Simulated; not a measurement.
Structure optimisation: protactinium, body-centred tetragonal

Method: DFT, BLYP, plane waves (420 eV) with PAW, scalar-relativistic. (PAW data from PBE, frozen cores regenerated.)

k-point mesh 12×12×11, Fermi-Dirac smearing 0.1 eV, no spin polarisation. The volume is held at 103.0 % of the element's usual volume; shape and atoms relax.

Starting structure:

```
Pa
1.0
    -1.98189    1.98189    1.63499
     1.98189   -1.98189    1.63499
     1.98189    1.98189   -1.63499
Pa
1
Direct
  0.00000 0.00000 0.00000
```

**Question.** What cell and pressure does it end with?

**Answer.** C2/m (spin ignored) with a = 3.988 Å, c = 3.230 Å (c/a = 0.810), at 4.7 GPa.

**Question.** How much energy does the relaxation gain?

**Answer.** 2.6 meV per atom.

Path of the relaxation (the plane waves are chosen anew near the end, which can shift the energy a little):

```csv
step,E − E(final) (meV/atom),V (Å³/atom),P (GPa),max force (eV/Å)
0,2.65,25.688,4.68,0.000
1,0.55,25.688,4.73,0.000
2,-0.02,25.688,4.70,0.000
3,0.00,25.688,4.70,0.000
```

The k-point mesh keeps fewer symmetry operations than the starting structure has, so the cell can leave it.

The BLYP relaxation behind this took 16 s on 4 threads (processor not recorded). The program was a development build.
